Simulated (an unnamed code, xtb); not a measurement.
## A geometry optimisation of C2H3F2 with r2SCAN-D4/def2-SVP

The starting geometry of this gas-phase doublet has its atoms placed at random.

```yaml
atoms:
  - { symbol: C, position_ang: [0.8000, -0.8377, 0.2737] }
  - { symbol: C, position_ang: [0.0261, -0.5333, -1.3419] }
  - { symbol: F, position_ang: [0.5167, -0.6675, 1.5525] }
  - { symbol: F, position_ang: [1.0211, 0.5026, 1.2631] }
  - { symbol: H, position_ang: [0.9473, -1.2220, -0.9208] }
  - { symbol: H, position_ang: [1.3508, 1.4869, 0.9067] }
  - { symbol: H, position_ang: [1.5666, -0.2056, 0.0503] }
```

Guess where an optimisation with r2SCAN-D4/def2-SVP ends from this start.

It loosens into C2H2F + FH, which stay close as a complex. Distances that change by over a tenth: C2–H5 (1.22 → 1.09 Å), F3–F4 (1.31 → 2.64 Å), F4–H6 (1.10 → 0.93 Å). Contacts that open: C1–H5 (1.26 → 2.25 Å). Contacts that close: C1–C2 (1.82 → 1.31 Å).

The energy falls by 18.06 eV over 31 steps:

| step | E − E(last) (eV) |
| --- | --- |
| 1 | 18.058 |
| 4 | 2.778 |
| 8 | 0.439 |
| 11 | 0.221 |
| 14 | 0.177 |
| 18 | 0.139 |
| 21 | 0.062 |
| 24 | 0.026 |
| 28 | 0.004 |
| 31 | 0.000 |

Final geometry (Å):

```yaml
atoms:
  - { symbol: C, position_ang: [0.7229, -0.5343, -0.0535] }
  - { symbol: C, position_ang: [0.3260, -1.4145, -0.9411] }
  - { symbol: F, position_ang: [-0.0803, -0.1215, 0.9662] }
  - { symbol: F, position_ang: [1.8468, 1.4683, 1.8113] }
  - { symbol: H, position_ang: [0.7112, -1.9182, -1.8224] }
  - { symbol: H, position_ang: [1.0025, 1.0771, 1.8297] }
  - { symbol: H, position_ang: [1.6996, -0.0335, -0.0068] }
```

From the same start GFN2-xTB reaches the same bonding as this run.

From so rough a start the end depends on the optimiser's path, so another program may land elsewhere. No frequencies were run, so the end isn't proven a minimum. Open shells are spin-unrestricted. Run with the unnamed code, 4.9 min on 1 thread of Intel(R) Xeon(R) Processor @ 2.50GHz (Skylake/Cascade Lake), on a shared host.
